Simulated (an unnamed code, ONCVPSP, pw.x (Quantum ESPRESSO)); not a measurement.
# From atom to crystal: ONCV potential for Ra

* Element: radium (Ra)
* Generator: ONCVPSP 4.0.1.1 (patched build)
* Type: optimised norm-conserving Vanderbilt (ONCV)
* Functional: PBE
* Relativity: scalar-relativistic
* Frozen core: [Xe] 4f14 5d10
* Valence charge: 10
* Reference configuration: 6s2 6p6 7s2
* Partial waves: 6s+7s: rc 3.05 bohr, ncon 4, nbas 7, qcut 3.2 1/bohr, 2 projectors; 6p: rc 2.75 bohr, ncon 4, nbas 7, qcut 6.2 1/bohr, 2 projectors, debl 2.5 Ha; d scattering state at 0.21 Ha: rc 2.55 bohr, ncon 3, nbas 6, qcut 3.7 1/bohr, 2 projectors, debl 3.9 Ha
* Local potential: polynomial inside 1.85 bohr (lpopt 5, dvloc0 6 Ha)
* Core correction: Teter function, fcfact 3, rcfact 1.15

In the d channel the program set the typed energies aside and used 0.050, 3.950 Ha.

Atomic tests: cutoffs needed: 10 Ha and 13 Ha (the cutoffs (Ha) at which the residual kinetic energy of the hardest occupied pseudo-wave falls to 1 and 0.1 mHa per electron); ghost test: no bound ghost flagged; no localised positive-energy state flagged; largest excitation error: -7.0 meV (all-electron minus pseudo) for 6s2 6p6 7s0, out of 4 test configurations.

Crystal test: fcc Ra in pw.x 7.5, no spin, 9³ k-points, Fermi–Dirac smearing 0.01 Ry, cutoffs 50/200 Ry. The reference is all-electron LAPW (unnamed code) with the same functional, mesh and smearing; V0 and B0 come from Birch–Murnaghan fits to the pressures at five volumes. Errors are pseudo minus all-electron; Δ is the rms difference of the E(V) curves that follow from these fits, minima aligned, over ±6 % about the mean V0. Mesh and smearing are coarse, so the numbers serve the comparison and aren't converged zero-temperature values; the lattice is a test structure that the element need not adopt.

| V (Å³/atom) | P all-electron (GPa) | P pseudo (GPa) |
| --- | --- | --- |
| 64.820 | 0.85 | 0.90 |
| 66.526 | 0.60 | 0.65 |
| 68.232 | 0.38 | 0.43 |
| 69.938 | 0.19 | 0.22 |
| 71.644 | 0.01 | 0.04 |

The all-electron pressure does not pass through zero within these volumes, so pressures are compared.

Pseudopotential: mean pressure error (GPa): +0.04.

Q: At the middle volume, how do free energy and pressure move when the wave cutoff is lowered (ecutrho kept at four times it)?

A:

```csv
cutoff (Ry),shift of F (meV/atom),shift of P (GPa)
22,+89.0,-1.31
30,+2.1,-0.04
40,+0.0,-0.00
```

The run at the middle volume (35 k-points, 7 iterations) took about 25 s on one core of a shared host (Neoverse-N1, 64 threads, 124 GiB, load 53).
